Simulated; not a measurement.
## Nudged elastic band run: F₂H₂Si

input.yaml

```yaml
crystal:
  periodic: [false, false, false]
  atoms:
    - { symbol: Si, position_ang: [0.210261, 0.021534, 0.201472] }
    - { symbol: H, position_ang: [0.18572, -0.042616, 1.680722] }
    - { symbol: F, position_ang: [1.745562, 0.00193, -0.288306] }
    - { symbol: H, position_ang: [-0.454238, 1.212557, -0.375399] }
    - { symbol: F, position_ang: [-0.505403, -1.299407, -0.382089] }
basis:
  gaussian: { orbitals: def2-SVP }
hamiltonian:
  xc: pbe0
  dispersion: d4
neb:
  order_check: false
  images: 9
  f_tol: 0.2
  max_iterations: 60
  final_atoms:
    - { symbol: Si, position_ang: [-0.78695746, 0.20458615, 0.1793845] }
    - { symbol: H, position_ang: [1.48569139, -0.31374046, 1.51805697] }
    - { symbol: F, position_ang: [1.42189615, 0.12532343, 0.70187741] }
    - { symbol: H, position_ang: [-0.32638301, 1.11711336, -0.97113716] }
    - { symbol: F, position_ang: [-0.61234508, -1.23928447, -0.59178172] }
  initial_path:
    images:
      - { positions_ang: [[0.210261, 0.021534, 0.201472], [0.18572, -0.042616, 1.680722], [1.745562, 0.00193, -0.288306], [-0.454238, 1.212557, -0.375399], [-0.505403, -1.299407, -0.382089]] }
      - { positions_ang: [[0.1682217, 0.01732671, 0.16117226], [0.32560339, -0.03457027, 1.62543296], [1.74306139, 0.00111742, -0.14097005], [-0.50061395, 1.20871439, -0.39728374], [-0.55437053, -1.29859025, -0.41195143]] }
      - { positions_ang: [[0.1261824, 0.01311943, 0.12087251], [0.46548678, -0.02652455, 1.57014393], [1.74056078, 0.00030485, 0.00636589], [-0.5469899, 1.20487178, -0.41916848], [-0.60333806, -1.29777351, -0.44181385]] }
      - { positions_ang: [[0.0841431, 0.00891214, 0.08057277], [0.60537016, -0.01847882, 1.51485489], [1.73806017, -0.00050773, 0.15370184], [-0.59336585, 1.20102917, -0.44105322], [-0.65230559, -1.29695676, -0.47167628]] }
      - { positions_ang: [[0.0421038, 0.00470486, 0.04027303], [0.74525355, -0.0104331, 1.45956586], [1.73555955, -0.0013203, 0.30103779], [-0.63974179, 1.19718655, -0.46293796], [-0.70127312, -1.29614001, -0.50153871]] }
      - { positions_ang: [[6.45e-05, 0.00049757, -2.672e-05], [0.88513694, -0.00238737, 1.40427682], [1.73305894, -0.00213288, 0.44837373], [-0.68611774, 1.19334394, -0.4848227], [-0.75024064, -1.29532327, -0.53140113]] }
      - { positions_ang: [[-0.15733989, 0.04131529, 0.03585553], [1.00524783, -0.06465799, 1.42703285], [1.67082638, 0.02335839, 0.49907447], [-0.61417079, 1.17809783, -0.58208559], [-0.72266153, -1.28411551, -0.54347725]] }
      - { positions_ang: [[-0.31474428, 0.082133, 0.07173777], [1.12535872, -0.12692861, 1.44978888], [1.60859383, 0.04884965, 0.5497752], [-0.54222385, 1.16285171, -0.67934849], [-0.69508242, -1.27290775, -0.55555336]] }
      - { positions_ang: [[-0.47214867, 0.12295072, 0.10762001], [1.24546961, -0.18919922, 1.47254491], [1.54636127, 0.07434091, 0.60047594], [-0.4702769, 1.14760559, -0.77661138], [-0.6675033, -1.26169999, -0.56762948]] }
      - { positions_ang: [[-0.62955307, 0.16376843, 0.14350225], [1.3655805, -0.25146984, 1.49530094], [1.48412871, 0.09983217, 0.65117667], [-0.39832995, 1.13235948, -0.87387427], [-0.63992419, -1.25049223, -0.5797056]] }
      - { positions_ang: [[-0.78695746, 0.20458615, 0.1793845], [1.48569139, -0.31374046, 1.51805697], [1.42189615, 0.12532343, 0.70187741], [-0.32638301, 1.11711336, -0.97113716], [-0.61234508, -1.23928447, -0.59178172]] }
```

Launched with:

```bash
$ dft run input.yaml --threads 1 --pin off --max-ram 2048MiB --backend cpu --events-out ev --progress --plain --runs-dir out
```

Output, in part (warnings, iteration lines, the closing report on the highest movable image, with atoms numbered from 0):

```
NEB end point (image 0): max|allowed force component| = 6.956e-3 eV/Å (the criterion of neb.relax_end_points is 4.000e-2)
NEB end point (image 10): max|allowed force component| = 3.215e-2 eV/Å (the criterion of neb.relax_end_points is 4.000e-2)
NEB iter   1: max|band force component| = 7.176e0 eV/Å  barrier→ = 4.8896 eV  barrier← = 1.6690 eV  Δτ_max = 0.1914 Å  (250 SCF iters)
NEB iter   2: max|band force component| = 2.558e0 eV/Å  barrier→ = 3.7384 eV  barrier← = 0.5177 eV  Δτ_max = 0.1917 Å  (251 SCF iters)
NEB iter   3: max|band force component| = 1.661e0 eV/Å  barrier→ = 3.7773 eV  barrier← = 0.5567 eV  Δτ_max = 0.1491 Å  (244 SCF iters)
NEB iter   4: max|band force component| = 4.938e0 eV/Å  barrier→ = 3.6554 eV  barrier← = 0.4348 eV  Δτ_max = 0.0721 Å  (237 SCF iters)
NEB iter   5: max|band force component| = 8.363e-1 eV/Å  barrier→ = 3.6265 eV  barrier← = 0.4058 eV  Δτ_max = 0.0544 Å  (230 SCF iters)
NEB iter   6: max|band force component| = 8.091e-1 eV/Å  barrier→ = 3.6177 eV  barrier← = 0.3970 eV  CI = image 6  Δτ_max = 0.1024 Å  (227 SCF iters)
NEB iter   7: max|band force component| = 4.127e-1 eV/Å  barrier→ = 3.6907 eV  barrier← = 0.4700 eV  CI = image 6  Δτ_max = 0.0345 Å  (238 SCF iters)
NEB iter   8: max|band force component| = 1.103e-1 eV/Å  barrier→ = 3.6825 eV  barrier← = 0.4618 eV  CI = image 6  Δτ_max = 0.0000 Å  (439 SCF iters)
Total energy: -13327.83719592 eV, -489.7889830174 hartree
Atom 0 at    -0.302296     0.028335     0.312875 Å, force     0.046468     0.076547     0.068697 eV/Å
Atom 1 at     0.983013    -0.048369     1.368125 Å, force    -0.060722    -0.019938     0.012357 eV/Å
Atom 2 at     1.629751     0.014525     0.409325 Å, force     0.028554     0.015473    -0.039471 eV/Å
Atom 3 at    -0.527160     1.171602    -0.642632 Å, force     0.001086    -0.004216    -0.002649 eV/Å
Atom 4 at    -0.601406    -1.272094    -0.611292 Å, force    -0.015387    -0.067866    -0.038935 eV/Å
Dipole moment:    -0.081218     0.218783     0.207645 e Å
```

It converged. The threshold of 0.2 eV/Å is loose, so the images may lie well off the minimum-energy path. Another band between the same ends (9 images) ends at a top of the same energy, where a vibrational analysis finds 1 clearly imaginary mode. The orbitals stay closed-shell, which can raise the energy where a bond breaks towards radicals; this wasn't checked here.

Final band (atoms are numbered from 1 in the order of the input):

| image | path coordinate (Å) | energy (kJ/mol) | Si1–H2 (Å) | Si1–F3 (Å) | H2–F3 (Å) |
| --- | --- | --- | --- | --- | --- |
| 0 | 0.00 | 0.0 | 1.48 | 1.61 | 2.51 |
| 1 | 0.22 | 10.0 | 1.48 | 1.61 | 2.33 |
| 2 | 0.45 | 45.2 | 1.48 | 1.61 | 2.11 |
| 3 | 0.67 | 112.9 | 1.48 | 1.64 | 1.86 |
| 4 | 0.89 | 212.9 | 1.50 | 1.71 | 1.62 |
| 5 | 1.12 | 313.0 | 1.55 | 1.82 | 1.39 |
| 6 | 1.34 | 355.3 | 1.66 | 1.93 | 1.16 |
| 7 | 1.61 | 331.3 | 1.92 | 2.11 | 0.98 |
| 8 | 1.87 | 316.5 | 2.26 | 2.22 | 0.94 |
| 9 | 2.14 | 311.5 | 2.57 | 2.25 | 0.93 |
| 10 | 2.41 | 310.7 | 2.69 | 2.27 | 0.93 |

Run time: 79 s on 1 thread of Arm Neoverse V2, with other jobs on the host, peak memory 0.1 GiB.
